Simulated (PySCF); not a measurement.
Question: Give a PBE0-D3(BJ)/def2-TZVP geometry of `C=COC=O`.

Answer: 
Z-matrix in Å and degrees, rows numbered from 1:
```
C 
C   1  1.3196
O   2  1.3765  1  119.94
C   3  1.3455  2  117.88  1   179.88
O   4  1.1921  3  126.23  2    -0.01
H   1  1.0825  2  121.69  3    -0.01
H   1  1.0808  2  119.47  3   179.99
H   2  1.0821  1  125.37  3  -179.99
H   4  1.0980  3  108.42  2  -179.99
```

The 5 heavy atoms lie in one plane (0.001 Å rms). The 3 C–O bonds span 1.192 Å (C4=O5, drawn double) to 1.376 Å (C2–O3, drawn single), a spread of 0.184 Å. Of the pairs four or more bonds apart, O5···H8 is among the closest relative to their van der Waals radii: 2.32 Å, 85 % of the sum of Bondi's values.

Method: PySCF 2.14.0, PBE0-D3(BJ)/def2-TZVP geometry optimisation, gas phase.

Point group: Cs (every atom within 0.08 Å of its image). Stationary, but not proved a minimum. The numbers are those of one conformer (C1–C2–O3–C4 180°, C2–O3–C4–O5 0°).

The PBE0-D3(BJ)/def2-TZVP geometry optimisation behind this (9 atoms in its input) took 99 s of wall time on one thread of Arm Neoverse V1, with a peak memory of 0.73 GiB. The host was shared with other jobs, which can slow a run.
